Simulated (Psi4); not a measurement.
# AlSiH5 (AlH2(SiH3)) at CCSD(T)/6-311+G(d) (DKH3)

What is the vertical ionisation energy of AlSiH5 (AlH2(SiH3)) at CCSD(T)/6-311+G* (DKH3)? 

The calculation is run with Psi4 1.11.

4 further runs of the same task are left out: 1 that didn't finish, 3 set aside as unsound or not needed.

## 1. The system as given

AlSiH5 has 7 atoms, charge 0, and is taken as a singlet. As SMILES, `[H][Al]([H])[SiH3]`. The shape comes from GFN2-xTB, which is rough for such elements, and wasn't checked as a minimum.

Bond lengths: Al1–Si4 2.421 Å, Al1–H2 1.567 Å, Al1–H3 1.566 Å, Si4–H5 1.482 Å, Si4–H6 1.482 Å, Si4–H7 1.482 Å. Angles: Al1–Si4–H5 114.1°, Al1–Si4–H6 113.8°, Al1–Si4–H7 116.0°, H2–Al1–Si4 125.8°, H3–Al1–Si4 126.2°, H5–Si4–H6 104.0°, H5–Si4–H7 103.8°, H6–Si4–H7 103.8°, H2–Al1–H3 107.9°.

## 2. A single-point energy at CCSD(T)/6-311+G(d) (DKH3)

calc.in

```
memory 1600 MB

molecule {
  0 1
  Al     1.30020716     2.27088388     0.00729434
  H      4.24320994     2.57947616     0.10671283
  H      0.10087358     4.97600793    -0.03133166
  Si    -0.97772540    -1.69657722    -0.03165291
  H     -3.49869564    -1.58058583     1.18225046
  H      0.33563426    -3.76563835     1.32494368
  H     -1.50350390    -2.78354768    -2.55821674
  units bohr
  symmetry c1
}

set {
  basis 6-311+G*
  scf_type pk
  freeze_core true
  relativistic dkh
  dkh_order 3
}

energy_value = energy("ccsd(t)")
```

Command:

```console
psi4 -n 1 calc.in calc.out
```

calc.out:

```text
[...]
  Running in c1 symmetry.
[...]
  Nuclear repulsion =   75.536553848779292
[...]
  Multiplicity = 1
[...]
  Nalpha       = 16
  Nbeta        = 16
[...]
    Number of basis functions: 75
[...]
   @RHF iter   1:  -534.63560158234748   -7.54967e-01   3.46126e-03 DIIS/ADIIS
[...]
   @RHF iter  10:  -534.67254705161633   -5.11591e-12   3.70573e-09 DIIS
[...]
    Orbital Energies [Eh]
    ---------------------
    Doubly Occupied:
       1A    -68.895477     2A    -58.577597     3A     -6.140617
       4A     -4.913533     5A     -4.220413     6A     -4.220335
       7A     -4.219955     8A     -3.209533     9A     -3.207664
      10A     -3.207359    11A     -0.722019    12A     -0.559645
      13A     -0.476738    14A     -0.476600    15A     -0.424544
      16A     -0.391332
[...]
  @RHF Final Energy:  -534.67254705161633
   => Energetics <=
    Nuclear Repulsion Energy =             75.5365538487792918
    One-Electron Energy =                -892.6914781626054491
    Two-Electron Energy =                 282.4823772622099227
    Total Energy =                       -534.6725470516162204
[...]
 Multipole Moments:
 ------------------------------------------------------------------------------------
     Multipole            Electronic (a.u.)      Nuclear  (a.u.)        Total (a.u.)
 ------------------------------------------------------------------------------------
 L = 1.  Multiply by 2.5417464519 to convert [e a0] to [Debye]
 Dipole X            :          1.0751257           -1.0562803            0.0188454
 Dipole Y            :          1.9024520           -1.8601714            0.0422806
 Dipole Z            :         -0.0640438            0.0302928           -0.0337510
 Magnitude           :                                                    0.0572881
[...]
      * MP2 total energy                      = -534.808901007494910
[...]
      * CCSD total energy                     = -534.847322870760991
[...]
      * CCSD(T) total energy                  = -534.851745819398616
[...]
```

Run time: 7.5 s. Hardware: 1 thread of INTEL XEON PLATINUM 8581C at 2.10GHz (Emerald Rapids), shared host; peak memory 0.41 GiB.

## 3. The doublet cation at the same level

alh5si.json

```json
{
 "schema_name": "qcschema_input",
 "schema_version": 1,
 "molecule": {
  "schema_name": "qcschema_molecule",
  "schema_version": 2,
  "symbols": ["Al", "H", "H", "Si", "H", "H", "H"],
  "geometry": [1.30020716, 2.27088388, 0.00729434, 4.24320994, 2.57947616, 0.10671283, 0.10087358, 4.97600793, -0.03133166, -0.9777254, -1.69657722, -0.03165291, -3.49869564, -1.58058583, 1.18225046, 0.33563426, -3.76563835, 1.32494368, -1.5035039, -2.78354768, -2.55821674],
  "molecular_charge": 1,
  "molecular_multiplicity": 2,
  "fix_symmetry": "c1"
 },
 "driver": "energy",
 "model": {
  "method": "ccsd(t)",
  "basis": "6-311+G*"
 },
 "keywords": {
  "reference": "uhf",
  "scf_type": "pk",
  "freeze_core": true,
  "relativistic": "dkh",
  "dkh_order": 3
 }
}
```

Command:

```console
psi4 --qcschema alh5si.json -n 1 --memory 1600MB
```

stdout:

```text
[...]
  Running in c1 symmetry.
[...]
  Nuclear repulsion =   75.536553848779292
[...]
  Multiplicity = 2
[...]
  Nalpha       = 16
  Nbeta        = 15
[...]
    Number of basis functions: 75
[...]
   @UHF iter   1:  -534.25971410680029   -3.79079e-01   3.55282e-03 ADIIS/DIIS
[...]
   @UHF iter  17:  -534.31810022198465   -6.13909e-12   5.07408e-09 DIIS
[...]
   @S^2 Observed:                7.657949973E-01
[...]
    Orbital Energies [Eh]
    ---------------------
    Alpha Occupied:
       1A    -69.162364     2A    -58.837607     3A     -6.408125
       4A     -5.172437     5A     -4.494399     6A     -4.484816
       7A     -4.484652     8A     -3.471869     9A     -3.466012
      10A     -3.463267    11A     -0.991062    12A     -0.802899
      13A     -0.708338    14A     -0.707631    15A     -0.685274
      16A     -0.648542
    Alpha Virtual:
      17A     -0.188181    18A     -0.113174    19A     -0.100870
      20A     -0.073880    21A     -0.058329    22A     -0.053021
      23A     -0.044364    24A     -0.042326    25A     -0.035566
[...]
  @UHF Final Energy:  -534.31810022198465
   => Energetics <=
    Nuclear Repulsion Energy =             75.5365538487792918
    One-Electron Energy =                -884.6495215576986766
    Two-Electron Energy =                 274.7948674869348338
    Total Energy =                       -534.3181002219846505
  UHF NO Occupations:
  HONO-2 :   14  A 1.9975959
  HONO-1 :   15  A 1.9958623
[...]
 Multipole Moments:
 ------------------------------------------------------------------------------------
     Multipole            Electronic (a.u.)      Nuclear  (a.u.)        Total (a.u.)
 ------------------------------------------------------------------------------------
 L = 1.  Multiply by 2.5417464519 to convert [e a0] to [Debye]
 Dipole X            :          1.0548592           -1.0562803           -0.0014211
 Dipole Y            :          1.8612762           -1.8601714            0.0011048
 Dipole Z            :         -0.0623394            0.0302928           -0.0320465
 Magnitude           :                                                    0.0320970
[...]
      * MP2 total energy                      = -534.441755908147798
[...]
      * CCSD total energy                     = -534.483478986589375
[...]
      * CCSD(T) total energy                     = -534.487731760485303
[...]
```

The result, in JSON:

```text
{
 "driver": "energy",
 "model": {
  "method": "ccsd(t)",
  "basis": "6-311+G*"
 },
 "success": true,
 "return_result": -534.4877317604853,
 "properties": {
  "calcinfo_nbasis": 75,
  "calcinfo_nmo": 75,
  "calcinfo_nalpha": 16,
  "calcinfo_nbeta": 15,
  "calcinfo_natom": 7,
  "nuclear_repulsion_energy": 75.53655384877929,
  "return_energy": -534.4877317604853,
  "scf_one_electron_energy": -884.6495215576987,
  "scf_two_electron_energy": 274.79486748693483,
  "scf_dipole_moment": [-0.0014210814725910126, 0.0011047581610972301, -0.032046519095819785],
  "scf_total_energy": -534.3181002219847,
  "scf_iterations": 17,
  "mp2_same_spin_correlation_energy": -0.014125362976539942,
  "mp2_opposite_spin_correlation_energy": -0.10953032318452768,
  "mp2_singles_energy": -6.620187326274974e-26,
  "mp2_doubles_energy": -0.12365568616106762,
  "mp2_correlation_energy": -0.12365568616106762,
  "mp2_total_energy": -534.4417559081478,
  "ccsd_same_spin_correlation_energy": -0.016774909723204806,
  "ccsd_opposite_spin_correlation_energy": -0.14860385487950448,
  "ccsd_singles_energy": 1.0533154204583504e-15,
  "ccsd_doubles_energy": -0.16537876460270928,
  "ccsd_correlation_energy": -0.16537876460270823,
  "ccsd_total_energy": -534.4834789865894,
  "ccsd_iterations": 22,
  "ccsd_prt_pr_correlation_energy": -0.16963153849860968,
  "ccsd_prt_pr_total_energy": -534.4877317604853
 }
}
```

Run time: 18 s. Hardware: 1 thread of INTEL XEON PLATINUM 8581C at 2.10GHz (Emerald Rapids), shared host; peak memory 0.41 GiB.

## 4. Results

At CCSD(T)/6-311+G* (DKH3), 10 core orbitals frozen:

| quantity | value |
| --- | --- |
| singlet AlSiH5: total energy | -534.85175 Eh |
| singlet AlSiH5: HOMO energy (Hartree–Fock orbitals) | -10.65 eV |
| singlet AlSiH5: LUMO energy (Hartree–Fock orbitals) | 0.31 eV |
| singlet AlSiH5: HOMO–LUMO gap (Hartree–Fock orbitals) | 10.96 eV |
| singlet AlSiH5: correlation energy (10 core orbitals frozen) | -179.2 mEh |
| singlet AlSiH5: (T) correction | -4.42 mEh |
| singlet AlSiH5: T1 diagnostic | 0.016 |
| doublet cation: total energy | -534.48773 Eh |
| doublet cation: HOMO energy (Hartree–Fock orbitals) (highest over α and β) | -16.66 eV |
| doublet cation: LUMO energy (Hartree–Fock orbitals) (lowest over α and β) | -8.70 eV |
| doublet cation: correlation energy (10 core orbitals frozen) | -169.6 mEh |
| doublet cation: (T) correction | -4.25 mEh |
| doublet cation: ⟨S²⟩ of the reference determinant | 0.766 |
| doublet cation: T1 diagnostic | 0.033 |
| vertical ionisation energy (to the doublet cation) | 9.905 eV |

Removing an electron at fixed nuclei costs 9.91 eV (956 kJ/mol). The triples (singlet AlSiH5) make up 2.5 % of the correlation energy. The triples (doublet cation) make up 2.5 % of the correlation energy.
